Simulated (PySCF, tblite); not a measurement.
# CH3Br: changes of charge

Wanted: changes of charge for CH3Br (`CBr`).

Programs: tblite 0.8.0 and PySCF 2.14.0, with routines of our own; each step states its level. All values are computed. Atoms count from 0.

## (1) The system as given

5 atoms, charge 0, multiplicity 1; geometry from: start built from the parent or by distance geometry.

## (2) Geometry optimisation with GFN2-xTB

The job: settings as JSON, then the geometry in Å.

```
{"job": {"kind": "relax", "xc": "GFN2-xTB", "basis": "xTB"}, "charge": 0, "multiplicity": 1}
C     -0.136500    -0.010400     0.000000
Br     1.761700     0.044500    -0.001000
H     -0.456600    -0.647800    -0.850100
H     -0.586600     1.020600    -0.161500
H     -0.564700    -0.401200     0.978100
```

Started as:

```
$ OMP_NUM_THREADS=1 python redox_run.py task.json out
```

The driver reads the jobs from task.json and runs them one after another.

Output:

```text
step      E/eV     max force
  0    -210.65126    2.040
  1    -210.73826    0.711
  2    -210.75666    0.223
  3    -210.75885    0.191
  4    -210.76493    0.127
  5    -210.76536    0.098
  6    -210.76585    0.045
  7    -210.76594    0.037
  8    -210.76599    0.020
  9    -210.76602    0.017
 10    -210.76604    0.008
```

Along the way:

| step | energy from step 0 (eV) | largest force (eV/Å) |
| --- | --- | --- |
| 0 | 0.0000 | 2.0400 |
| 1 | -0.0870 | 0.7113 |
| 2 | -0.1054 | 0.2230 |
| 3 | -0.1076 | 0.1908 |
| 4 | -0.1137 | 0.1271 |
| 5 | -0.1141 | 0.0983 |
| 6 | -0.1146 | 0.0453 |
| 7 | -0.1147 | 0.0371 |
| 8 | -0.1147 | 0.0200 |
| 9 | -0.1148 | 0.0173 |
| 10 | -0.1148 | 0.0081 |

Distances of close pairs at the start and the end, largest changes first:

| bond | before (Å) | after (Å) | change (Å) |
| --- | --- | --- | --- |
| C0–H4 | 1.137 | 1.085 | -0.052 |
| C0–H3 | 1.137 | 1.085 | -0.051 |
| C0–Br1 | 1.899 | 1.938 | +0.039 |
| C0–H2 | 1.110 | 1.085 | -0.025 |

The next job starts from the end point, and lists it.

## (3) Infrared spectrum with GFN2-xTB

The job: settings as JSON, then the geometry in Å.

```
{"job": {"kind": "ir", "xc": "GFN2-xTB", "basis": "xTB"}, "charge": 0, "multiplicity": 1}
C     -0.182054    -0.005064    -0.010242
Br     1.754434     0.059496     0.024037
H     -0.482761    -0.650917    -0.828491
H     -0.549950     1.004834    -0.159966
H     -0.522424    -0.402644     0.940291
```

Output:

```text
mode    cm-1     km/mol
  1     582.6     51.98
  2     972.2      1.52
  3     972.5      1.47
  4    1318.9     26.94
  5    1440.4      6.51
  6    1440.8      6.54
  7    3040.9      4.02
  8    3056.3      1.17
  9    3057.8      1.16
ZPE 94.999  H(298)-E 105.636  G(298)-E 32.341 kJ/mol  S 245.83 J/(mol K)
```

The strongest bands and the atoms that carry them (share of the mass-weighted mode):

| cm⁻¹ | km/mol | atoms |
| --- | --- | --- |
| 583 | 52.0 | C0 73 %, Br1 16 % |
| 972 | 1.5 | H2 44 %, H4 36 %, C0 13 % |
| 972 | 1.5 | H3 51 %, H4 22 %, H2 14 %, C0 13 % |
| 1319 | 26.9 | H3 29 %, H4 29 %, H2 29 %, C0 12 % |
| 1440 | 6.5 | H2 51 %, H3 27 %, H4 16 % |
| 1441 | 6.5 | H4 47 %, H3 36 %, H2 12 % |
| 3041 | 4.0 | H3 37 %, H4 33 %, H2 28 % |
| 3056 | 1.2 | H3 49 %, H4 39 % |

## (4) Relaxing the molecule at PBE0-D3(BJ)/ma-def2-SVP

The job: settings as JSON, then the geometry in Å.

```
{"job": {"xc": "PBE0", "basis": "ma-def2-SVP", "d3": "d3bj", "grid": 1, "kind": "geom"}, "charge": 0, "multiplicity": 1}
C     -0.182054    -0.005064    -0.010242
Br     1.754434     0.059496     0.024037
H     -0.482761    -0.650917    -0.828491
H     -0.549950     1.004834    -0.159966
H     -0.522424    -0.402644     0.940291
```

Output:

```text
step   0  E = -2613.37942741  max force = 0.008314
step   1  E = -2613.37963767  max force = 0.001467
step   2  E = -2613.37964207  max force = 0.000106
optimisation converged
```

It took 2.8 s on 1 thread of Intel Xeon Platinum 8559C, shared host.

The steps of the relaxation:

| step | energy from step 0 (eV) | largest force component (eV/Å) |
| --- | --- | --- |
| 0 | 0.0000 | 0.4275 |
| 1 | -0.0057 | 0.0754 |
| 2 | -0.0058 | 0.0055 |

Distances of close pairs at the start and the end, largest changes first:

| bond | before (Å) | after (Å) | change (Å) |
| --- | --- | --- | --- |
| C0–H2 | 1.085 | 1.095 | +0.010 |
| C0–H4 | 1.085 | 1.095 | +0.010 |
| C0–H3 | 1.085 | 1.095 | +0.010 |
| C0–Br1 | 1.938 | 1.932 | -0.006 |

The end geometry stands in the next job.

| at the end point | value |
| --- | --- |
| point group (found at 0.08 Å tolerance) | C3v |
| rotational constants (GHz, main isotopes) | 154.5, 9.633, 9.633 |
| dipole moment (D) | 1.97 |

## (5) Harmonic vibrations (CH3Br): PBE0-D3(BJ)/ma-def2-SVP

The job: settings as JSON, then the geometry in Å.

```
{"job": {"xc": "PBE0", "basis": "ma-def2-SVP", "d3": "d3bj", "grid": 2, "kind": "hessian"}, "charge": 0, "multiplicity": 1}
C     -0.176803    -0.004242    -0.009686
Br     1.754080     0.052535     0.020121
H     -0.488734    -0.654493    -0.834202
H     -0.548691     1.015060    -0.160338
H     -0.523941    -0.403804     0.949378
```

Output:

```text
coarse grid: 19928 points
cycle   1  E = -2613.3748633944  dE = -1.106e+00  |g| = 1.382e-01  |ddm| = 1.993e+00
cycle   2  E = -2613.3784351511  dE = -3.572e-03  |g| = 6.316e-02  |ddm| = 2.774e-01
cycle   3  E = -2613.3795185361  dE = -1.083e-03  |g| = 2.199e-02  |ddm| = 1.123e-01
cycle   4  E = -2613.3796292152  dE = -1.107e-04  |g| = 7.270e-03  |ddm| = 2.904e-02
cycle   5  E = -2613.3796416036  dE = -1.239e-05  |g| = 1.450e-03  |ddm| = 7.298e-03
cycle   6  E = -2613.3796420628  dE = -4.592e-07  |g| = 2.285e-04  |ddm| = 1.312e-03
final grid: 40400 points
cycle   7  E = -2613.3796295286  dE =  3.170e-10  |g| = 2.300e-04  |ddm| = 8.269e-04
cycle   8  E = -2613.3796295208  dE =  7.800e-09  |g| = 2.762e-04  |ddm| = 4.195e-04
cycle   9  E = -2613.3796295405  dE = -1.974e-08  |g| = 3.605e-05  |ddm| = 2.469e-04
cycle  10  E = -2613.3796295408  dE = -2.183e-10  |g| = 1.104e-06  |ddm| = 3.256e-05
cycle  11  E = -2613.3796295408  dE =  1.819e-12  |g| = 1.610e-07  |ddm| = 1.762e-06
converged SCF energy = -2613.3796295408

mode    cm-1
  1     633.4
  2     961.0
  3     961.1
  4    1322.6
  5    1446.7
  6    1446.7
  7    3096.8
  8    3231.0
  9    3231.1
ZPE 97.677  H(298)-E 108.251  G(298)-E 35.040 kJ/mol  S 245.55 J/(mol K)
```

Run time: 17 s. Hardware: 1 thread of Intel Xeon Platinum 8559C, shared host; peak memory 0.79 GiB.

Zero-point energy 97.68 kJ/mol (xTB gave 95.00).

## (6) Single point (CH3Br): wB97X-D3(BJ)/ma-def2-TZVP

Geometry: PBE0-D3(BJ)/ma-def2-SVP.

The job: settings as JSON, then the geometry in Å.

```
{"job": {"kind": "sp", "xc": "wB97X", "basis": "ma-def2-TZVP", "d3": "d3bj", "grid": 2}, "charge": 0, "multiplicity": 1}
C     -0.176803    -0.004242    -0.009686
Br     1.754080     0.052535     0.020121
H     -0.488734    -0.654493    -0.834202
H     -0.548691     1.015060    -0.160338
H     -0.523941    -0.403804     0.949378
```

Output:

```text
coarse grid: 19928 points
cycle   1  E = -2614.0018078849  dE = -1.074e+00  |g| = 3.115e-01  |ddm| = 1.517e+00
cycle   2  E = -2614.0128151221  dE = -1.101e-02  |g| = 2.070e-01  |ddm| = 3.378e-01
cycle   3  E = -2614.0209693984  dE = -8.154e-03  |g| = 3.205e-02  |ddm| = 1.258e-01
cycle   4  E = -2614.0212128445  dE = -2.434e-04  |g| = 1.178e-02  |ddm| = 2.577e-02
cycle   5  E = -2614.0212510167  dE = -3.817e-05  |g| = 2.630e-03  |ddm| = 1.184e-02
cycle   6  E = -2614.0212539925  dE = -2.976e-06  |g| = 8.745e-04  |ddm| = 4.441e-03
final grid: 40400 points
cycle   7  E = -2614.0212496939  dE = -2.443e-07  |g| = 6.367e-04  |ddm| = 1.424e-03
cycle   8  E = -2614.0212497371  dE = -4.320e-08  |g| = 5.256e-04  |ddm| = 7.257e-04
cycle   9  E = -2614.0212497637  dE = -2.660e-08  |g| = 4.763e-05  |ddm| = 2.617e-04
cycle  10  E = -2614.0212497659  dE = -2.262e-09  |g| = 2.542e-05  |ddm| = 1.482e-04
converged SCF energy = -2614.0212497659
```

It took 1.6 s on 1 thread of Intel Xeon Platinum 8559C, shared host.

## (7) Single point (CH3Br+ (doublet)): wB97X-D3(BJ)/ma-def2-TZVP

Geometry: PBE0-D3(BJ)/ma-def2-SVP, that of another charge or spin state.

The job: settings as JSON, then the geometry in Å.

```
{"job": {"kind": "sp", "xc": "wB97X", "basis": "ma-def2-TZVP", "d3": "d3bj", "grid": 2}, "charge": 1, "multiplicity": 2}
C     -0.176803    -0.004242    -0.009686
Br     1.754080     0.052535     0.020121
H     -0.488734    -0.654493    -0.834202
H     -0.548691     1.015060    -0.160338
H     -0.523941    -0.403804     0.949378
```

Output:

```text
final grid: 40400 points
cycle   1  E = -2613.6192194085  dE = -3.497e-02  |g| = 1.757e-01  |ddm| = 4.301e-01
cycle   2  E = -2613.6237910725  dE = -4.572e-03  |g| = 1.455e-01  |ddm| = 2.113e-01
cycle   3  E = -2613.6274580161  dE = -3.667e-03  |g| = 9.251e-03  |ddm| = 6.917e-02
cycle   4  E = -2613.6275386235  dE = -8.061e-05  |g| = 3.935e-03  |ddm| = 1.043e-02
cycle   5  E = -2613.6275671146  dE = -2.849e-05  |g| = 2.036e-03  |ddm| = 6.491e-03
cycle   6  E = -2613.6275776876  dE = -1.057e-05  |g| = 7.482e-04  |ddm| = 3.981e-03
cycle   7  E = -2613.6275797040  dE = -2.016e-06  |g| = 1.671e-04  |ddm| = 2.255e-03
cycle   8  E = -2613.6275797613  dE = -5.727e-08  |g| = 3.837e-05  |ddm| = 3.842e-04
cycle   9  E = -2613.6275797635  dE = -2.201e-09  |g| = 1.085e-05  |ddm| = 7.420e-05
converged SCF energy = -2613.6275797635
```

Wall time 2.5 s (1 thread of Intel Xeon Platinum 8559C, shared host).

## (8) Optimising the geometry with GFN2-xTB

This step treats CH₃Br+ (doublet), labelled `C[Br+]` (the label fixes atoms and charge, not where charge and spin sit).

The job: settings as JSON, then the geometry in Å.

```
{"job": {"kind": "relax", "xc": "GFN2-xTB", "basis": "xTB"}, "charge": 1, "multiplicity": 2}
C     -0.160600    -0.010400    -0.015000
Br     1.743400     0.061200    -0.002900
H     -0.471300    -0.662100    -0.831000
H     -0.551200     1.029700    -0.180900
H     -0.527200    -0.407600     0.960700
```

Output:

```text
step      E/eV     max force
  0    -195.44732    0.714
  1    -195.45766    0.224
  2    -195.45912    0.111
  3    -195.45975    0.126
  4    -195.46037    0.074
  5    -195.46062    0.060
  6    -195.46074    0.034
  7    -195.46079    0.029
  8    -195.46082    0.019
  9    -195.46083    0.015
 10    -195.46084    0.013
 11    -195.46085    0.007
```

The steps of the relaxation:

| step | energy from step 0 (eV) | largest force (eV/Å) |
| --- | --- | --- |
| 0 | 0.0000 | 0.7137 |
| 1 | -0.0103 | 0.2235 |
| 2 | -0.0118 | 0.1114 |
| 3 | -0.0124 | 0.1256 |
| 4 | -0.0131 | 0.0742 |
| 5 | -0.0133 | 0.0602 |
| 6 | -0.0134 | 0.0338 |
| 7 | -0.0135 | 0.0292 |
| 8 | -0.0135 | 0.0185 |
| 9 | -0.0135 | 0.0146 |
| 10 | -0.0135 | 0.0132 |
| 11 | -0.0135 | 0.0071 |

Distances of close pairs at the start and the end, largest changes first:

| bond | before (Å) | after (Å) | change (Å) |
| --- | --- | --- | --- |
| C0–H3 | 1.123 | 1.100 | -0.023 |
| C0–H4 | 1.115 | 1.100 | -0.015 |
| C0–H2 | 1.090 | 1.100 | +0.011 |
| C0–Br1 | 1.905 | 1.909 | +0.004 |

The final coordinates are the input of the step that follows.

## (9) Vibrational analysis with GFN2-xTB

The job: settings as JSON, then the geometry in Å.

```
{"job": {"kind": "ir", "xc": "GFN2-xTB", "basis": "xTB"}, "charge": 1, "multiplicity": 2}
C     -0.159262    -0.003617    -0.015903
Br     1.748758     0.062340     0.007006
H     -0.486437    -0.663201    -0.833439
H     -0.552297     1.011726    -0.174024
H     -0.517607    -0.396487     0.947263
```

Output:

```text
mode    cm-1     km/mol
  1     599.1     18.15
  2     844.2     41.09
  3     844.4     41.37
  4    1120.7     90.19
  5    1121.2     90.08
  6    1251.2     59.21
  7    2864.4    123.59
  8    2864.7    123.44
  9    2879.8    103.77
ZPE 86.069  H(298)-E 96.912  G(298)-E 21.681 kJ/mol  S 252.33 J/(mol K)
```

The strongest bands and the atoms that carry them (share of the mass-weighted mode):

| cm⁻¹ | km/mol | atoms |
| --- | --- | --- |
| 844 | 41.1 | H4 35 %, H3 34 %, C0 17 %, H2 14 % |
| 844 | 41.4 | H2 41 %, H3 22 %, H4 20 %, C0 17 % |
| 1121 | 90.2 | H2 42 %, H3 33 %, H4 23 % |
| 1121 | 90.1 | H4 42 %, H3 32 %, H2 23 % |
| 1251 | 59.2 | H2 30 %, H3 30 %, H4 29 %, C0 11 % |
| 2864 | 123.6 | H4 59 %, H2 24 % |
| 2865 | 123.4 | H3 51 %, H2 38 % |
| 2880 | 103.8 | H3 34 %, H4 33 %, H2 32 % |

## (10) Geometry optimisation at PBE0-D3(BJ)/ma-def2-SVP

This step treats CH₃Br+ (doublet), labelled `C[Br+]` (the label fixes atoms and charge, not where charge and spin sit).

The job: settings as JSON, then the geometry in Å.

```
{"job": {"xc": "PBE0", "basis": "ma-def2-SVP", "d3": "d3bj", "grid": 1, "kind": "geom"}, "charge": 1, "multiplicity": 2}
C     -0.159262    -0.003617    -0.015903
Br     1.748758     0.062340     0.007006
H     -0.486437    -0.663201    -0.833439
H     -0.552297     1.011726    -0.174024
H     -0.517607    -0.396487     0.947263
```

Output:

```text
step   0  E = -2612.98765119  max force = 0.018115
step   1  E = -2612.98442034  max force = 0.032205
step   2  E = -2612.98802503  max force = 0.014470
step   3  E = -2612.98895001  max force = 0.005397
step   4  E = -2612.98909639  max force = 0.000892
step   5  E = -2612.98910733  max force = 0.000564
step   6  E = -2612.98911223  max force = 0.000768
step   7  E = -2612.98911552  max force = 0.000932
step   8  E = -2612.98911923  max force = 0.001185
step   9  E = -2612.98912751  max force = 0.000831
step  10  E = -2612.98913490  max force = 0.000543
step  11  E = -2612.98913997  max force = 0.000531
step  12  E = -2612.98914057  max force = 0.000161
optimisation converged
```

Run time: 23 s. Hardware: 1 thread of Intel Xeon Platinum 8559C, shared host.

The steps of the relaxation: (the energy doesn't fall at every step)

| step | energy from step 0 (eV) | largest force component (eV/Å) |
| --- | --- | --- |
| 0 | 0.0000 | 0.9315 |
| 1 | 0.0879 | 1.6560 |
| 2 | -0.0102 | 0.7441 |
| 3 | -0.0353 | 0.2775 |
| 4 | -0.0393 | 0.0459 |
| 5 | -0.0396 | 0.0290 |
| 6 | -0.0398 | 0.0395 |
| 7 | -0.0398 | 0.0479 |
| 8 | -0.0399 | 0.0609 |
| 9 | -0.0402 | 0.0427 |
| 10 | -0.0404 | 0.0279 |
| 11 | -0.0405 | 0.0273 |
| 12 | -0.0405 | 0.0083 |

Close pairs (by a distance rule), those that changed most:

| bond | before (Å) | after (Å) | change (Å) |
| --- | --- | --- | --- |
| C0–H4 | 1.100 | 1.115 | +0.014 |
| C0–Br1 | 1.909 | 1.902 | -0.007 |
| C0–H2 | 1.100 | 1.099 | -0.001 |
| C0–H3 | 1.100 | 1.099 | -0.001 |

The final coordinates are the input of the step that follows.

| at the end point | value |
| --- | --- |
| rotational constants (GHz, main isotopes) | 149.8, 9.972, 9.944 |
| ⟨S²⟩ | 0.753 |

## (11) Harmonic vibrations (CH3Br+ (doublet), C[Br+]): PBE0-D3(BJ)/ma-def2-SVP

The job: settings as JSON, then the geometry in Å.

```
{"job": {"xc": "PBE0", "basis": "ma-def2-SVP", "d3": "d3bj", "grid": 2, "kind": "hessian"}, "charge": 1, "multiplicity": 2}
C      0.116381     0.070745    -0.155352
Br    -0.698016    -0.657326     1.402198
H      0.747781    -0.702590    -0.614943
H      0.616569     1.010510     0.118458
H     -0.751356     0.289921    -0.819587
```

Output:

```text
coarse grid: 19928 points
cycle   1  E = -2612.9615762990  dE = -6.751e-01  |g| = 2.258e-01  |ddm| = 1.521e+00
cycle   2  E = -2612.9748786129  dE = -1.330e-02  |g| = 2.042e-01  |ddm| = 5.363e-01
cycle   3  E = -2612.9886597032  dE = -1.378e-02  |g| = 2.795e-02  |ddm| = 2.268e-01
cycle   4  E = -2612.9889158715  dE = -2.562e-04  |g| = 1.834e-02  |ddm| = 4.217e-02
cycle   5  E = -2612.9891252324  dE = -2.094e-04  |g| = 3.893e-03  |ddm| = 2.016e-02
cycle   6  E = -2612.9891395253  dE = -1.429e-05  |g| = 6.451e-04  |ddm| = 7.783e-03
cycle   7  E = -2612.9891404777  dE = -9.524e-07  |g| = 2.738e-04  |ddm| = 1.974e-03
final grid: 40400 points
cycle   8  E = -2612.9891183402  dE = -4.581e-08  |g| = 2.483e-04  |ddm| = 7.044e-04
cycle   9  E = -2612.9891183198  dE =  2.048e-08  |g| = 3.466e-04  |ddm| = 6.020e-04
cycle  10  E = -2612.9891183863  dE = -6.650e-08  |g| = 3.318e-05  |ddm| = 3.420e-04
cycle  11  E = -2612.9891183874  dE = -1.165e-09  |g| = 1.556e-05  |ddm| = 5.511e-05
cycle  12  E = -2612.9891183879  dE = -4.693e-10  |g| = 3.376e-06  |ddm| = 5.746e-05
cycle  13  E = -2612.9891183879  dE =  2.683e-11  |g| = 8.091e-07  |ddm| = 4.807e-06
converged SCF energy = -2612.9891183879

mode    cm-1
  1     421.6
  2     566.6
  3     816.7
  4    1165.1
  5    1242.3
  6    1382.6
  7    2957.8
  8    3130.0
  9    3144.6
ZPE 88.686  H(298)-E 100.134  G(298)-E 21.245 kJ/mol  S 264.60 J/(mol K)
```

It took 32 s on 1 thread of Intel Xeon Platinum 8559C, shared host; peak memory 0.85 GiB.

Zero-point energy 88.69 kJ/mol (xTB gave 86.07).

## (12) Single point (CH3Br): wB97X-D3(BJ)/ma-def2-TZVP

Geometry: PBE0-D3(BJ)/ma-def2-SVP, that of another charge or spin state.

The job: settings as JSON, then the geometry in Å.

```
{"job": {"kind": "sp", "xc": "wB97X", "basis": "ma-def2-TZVP", "d3": "d3bj", "grid": 2}, "charge": 0, "multiplicity": 1}
C      0.116381     0.070745    -0.155352
Br    -0.698016    -0.657326     1.402198
H      0.747781    -0.702590    -0.614943
H      0.616569     1.010510     0.118458
H     -0.751356     0.289921    -0.819587
```

Output:

```text
coarse grid: 19928 points
cycle   1  E = -2613.9993977852  dE = -1.051e+00  |g| = 3.120e-01  |ddm| = 1.522e+00
cycle   2  E = -2614.0105807105  dE = -1.118e-02  |g| = 2.075e-01  |ddm| = 3.412e-01
cycle   3  E = -2614.0187533556  dE = -8.173e-03  |g| = 3.164e-02  |ddm| = 1.262e-01
cycle   4  E = -2614.0189953698  dE = -2.420e-04  |g| = 1.161e-02  |ddm| = 2.584e-02
cycle   5  E = -2614.0190330571  dE = -3.769e-05  |g| = 2.652e-03  |ddm| = 1.193e-02
cycle   6  E = -2614.0190359782  dE = -2.921e-06  |g| = 8.715e-04  |ddm| = 4.434e-03
final grid: 40400 points
cycle   7  E = -2614.0190280878  dE = -2.374e-07  |g| = 6.279e-04  |ddm| = 1.428e-03
cycle   8  E = -2614.0190281294  dE = -4.166e-08  |g| = 5.140e-04  |ddm| = 7.122e-04
cycle   9  E = -2614.0190281544  dE = -2.494e-08  |g| = 4.631e-05  |ddm| = 2.553e-04
cycle  10  E = -2614.0190281565  dE = -2.140e-09  |g| = 2.435e-05  |ddm| = 1.466e-04
converged SCF energy = -2614.0190281565
```

Wall time 1.6 s (1 thread of Intel Xeon Platinum 8559C, shared host).

## (13) Single point (CH₃Br+ (doublet), C[Br+]): wB97X-D3(BJ)/ma-def2-TZVP

Geometry: PBE0-D3(BJ)/ma-def2-SVP.

The job: settings as JSON, then the geometry in Å.

```
{"job": {"kind": "sp", "xc": "wB97X", "basis": "ma-def2-TZVP", "d3": "d3bj", "grid": 2}, "charge": 1, "multiplicity": 2}
C      0.116381     0.070745    -0.155352
Br    -0.698016    -0.657326     1.402198
H      0.747781    -0.702590    -0.614943
H      0.616569     1.010510     0.118458
H     -0.751356     0.289921    -0.819587
```

Output:

```text
final grid: 40400 points
cycle   1  E = -2613.6205975377  dE = -3.384e-02  |g| = 1.725e-01  |ddm| = 4.240e-01
cycle   2  E = -2613.6250212439  dE = -4.424e-03  |g| = 1.426e-01  |ddm| = 2.071e-01
cycle   3  E = -2613.6285089870  dE = -3.488e-03  |g| = 9.141e-03  |ddm| = 6.791e-02
cycle   4  E = -2613.6285848039  dE = -7.582e-05  |g| = 3.934e-03  |ddm| = 1.030e-02
cycle   5  E = -2613.6286116027  dE = -2.680e-05  |g| = 1.995e-03  |ddm| = 6.343e-03
cycle   6  E = -2613.6286220284  dE = -1.043e-05  |g| = 7.834e-04  |ddm| = 3.981e-03
cycle   7  E = -2613.6286242005  dE = -2.172e-06  |g| = 1.767e-04  |ddm| = 2.371e-03
cycle   8  E = -2613.6286242702  dE = -6.968e-08  |g| = 4.138e-05  |ddm| = 4.259e-04
cycle   9  E = -2613.6286242730  dE = -2.762e-09  |g| = 1.228e-05  |ddm| = 8.125e-05
converged SCF energy = -2613.6286242730
```

It took 2.5 s on 1 thread of Intel Xeon Platinum 8559C, shared host.

## (14) Single point (CH3Br): wB97X-D3(BJ)/ma-def2-TZVP in acetonitrile

Geometry: PBE0-D3(BJ)/ma-def2-SVP.

The job: settings as JSON, then the geometry in Å.

```
{"job": {"kind": "sp", "xc": "wB97X", "basis": "ma-def2-TZVP", "d3": "d3bj", "grid": 2, "solvent": "acetonitrile"}, "charge": 0, "multiplicity": 1}
C     -0.176803    -0.004242    -0.009686
Br     1.754080     0.052535     0.020121
H     -0.488734    -0.654493    -0.834202
H     -0.548691     1.015060    -0.160338
H     -0.523941    -0.403804     0.949378
```

Output:

```text
final grid: 40400 points
cycle   1  E = -2614.0253228708  dE = -5.328e-04  |g| = 1.152e-02  |ddm| = 6.235e-02
cycle   2  E = -2614.0253865743  dE = -6.370e-05  |g| = 7.038e-03  |ddm| = 2.580e-02
cycle   3  E = -2614.0254002534  dE = -1.368e-05  |g| = 2.639e-03  |ddm| = 7.800e-03
cycle   4  E = -2614.0254043455  dE = -4.092e-06  |g| = 4.825e-04  |ddm| = 6.946e-03
cycle   5  E = -2614.0254045404  dE = -1.949e-07  |g| = 7.432e-05  |ddm| = 1.635e-03
cycle   6  E = -2614.0254045453  dE = -4.813e-09  |g| = 2.267e-05  |ddm| = 1.806e-04
converged SCF energy = -2614.0254045453
```

It took 1.3 s on 1 thread of Intel Xeon Platinum 8559C, shared host.

## (15) Single point (CH₃Br+ (doublet), C[Br+]): wB97X-D3(BJ)/ma-def2-TZVP in acetonitrile

Geometry: PBE0-D3(BJ)/ma-def2-SVP.

The job: settings as JSON, then the geometry in Å.

```
{"job": {"kind": "sp", "xc": "wB97X", "basis": "ma-def2-TZVP", "d3": "d3bj", "grid": 2, "solvent": "acetonitrile"}, "charge": 1, "multiplicity": 2}
C      0.116381     0.070745    -0.155352
Br    -0.698016    -0.657326     1.402198
H      0.747781    -0.702590    -0.614943
H      0.616569     1.010510     0.118458
H     -0.751356     0.289921    -0.819587
```

Output:

```text
final grid: 40400 points
cycle   1  E = -2613.7320161865  dE = -2.329e-04  |g| = 5.965e-03  |ddm| = 3.333e-02
cycle   2  E = -2613.7320337647  dE = -1.758e-05  |g| = 2.939e-03  |ddm| = 1.005e-02
cycle   3  E = -2613.7320380450  dE = -4.280e-06  |g| = 7.450e-04  |ddm| = 2.325e-03
cycle   4  E = -2613.7320384529  dE = -4.079e-07  |g| = 2.634e-04  |ddm| = 1.181e-03
cycle   5  E = -2613.7320384960  dE = -4.309e-08  |g| = 7.680e-05  |ddm| = 4.022e-04
cycle   6  E = -2613.7320385002  dE = -4.160e-09  |g| = 2.537e-05  |ddm| = 8.193e-05
converged SCF energy = -2613.7320385002
```

It took 2 s on 1 thread of Intel Xeon Platinum 8559C, shared host.

(Part 1 of 2 ends here.)
